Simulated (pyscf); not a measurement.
Elementary routes open to F–SiH•–F + water (H₂O) in the gas phase (doublet surface):
A. hydrogen fluoride (HF) + HO–SiH•–F (F–Si, H–O broken; F–H, O–Si formed)
B. HO–Si•(F)–F + hydrogen (H₂) (H–Si, H–O broken; O–Si, H–H formed)

Optimised with ωB97X-D3(BJ)/def2-SVP in PySCF.

Rank the routes by free-energy barrier at 900 K, lowest first, for ωB97M-D3(BJ)/def2-TZVP energies (ideal gas, 1 atm, RRHO with modes under 100 cm⁻¹ raised to 100, one conformer, R ln 2 for chiral ones without a mode under 150 cm⁻¹).

A (210.5 kJ/mol), B (247.2 kJ/mol)

Route A is the fastest of these, ahead of the next by 36.7 kJ/mol. The most stable products are those of B (ΔG = -89.4 kJ/mol), whose barrier is 36.7 kJ/mol higher: the kinetic and the thermodynamic product differ. At 298 K A is still the fastest. A: On the product side the descent ends in a complex, 24.8 kJ/mol under the separated species and 72.1 kJ/mol under the saddle at ωB97X-D3(BJ)/def2-TZVP. B: On the reactant side the descent ends in a complex, 22.1 kJ/mol under the separated species and 147.4 kJ/mol under the saddle at ωB97X-D3(BJ)/def2-TZVP. Only these routes are compared; each barrier is that of the saddle found, and lower ones may exist.
